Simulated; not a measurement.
Born–Oppenheimer molecular dynamics of BClH$_{3}$ (5 atoms, charge 0, multiplicity 2). It starts at the highest image of a converged band. Of that band: A vibrational analysis at the climbing image gives 2 clearly imaginary modes (696i, 490i cm⁻¹): a point of higher order, so a lower path passes nearby.

These are results of UKS B3LYP-D4/def2-SVP, not measurements.

```
ensemble                      : NVE (velocity Verlet)
time step                     : 0.5 fs
steps asked                   : 200
starting velocities drawn for : 300 K
seed                          : 2122
```

First frame:

```xyz
5
Properties=species:S:1:pos:R:3
B 0.000 0.000 -0.042
Cl 0.000 0.000 2.207
H 1.085 0.000 -0.556
H -1.085 0.000 -0.556
H 0.000 0.000 3.648
```

**Question.** How far do the bonds stretch over the last three quarters of this one trajectory? (Pairs bonded in most of those frames.)

**Answer.** 
| bond | mean (Å) | spread (Å) | shortest | longest |
| --- | --- | --- | --- | --- |
| B1–H3 | 1.204 | 0.029 | 1.15 | 1.25 |
| B1–H4 | 1.208 | 0.021 | 1.17 | 1.26 |
| Cl2–H5 | 1.320 | 0.056 | 1.22 | 1.41 |

Mean temperature of the second half: 1002 K. The conserved energy stayed within 0.28 meV per atom of its start (net change -0.062 meV per atom), so the integration is sound. The kinetic energy rose, since the run started high on the potential surface and went downhill. It ends in pieces (BH2 + ClH), so much of that is their flight and rotation, not heat. A run of 0.1 ps of so small a system gives no equilibrium averages.

Run time: 4 min on 1 thread of Arm Neoverse V2 (shared host), peak memory 0.1 GiB.
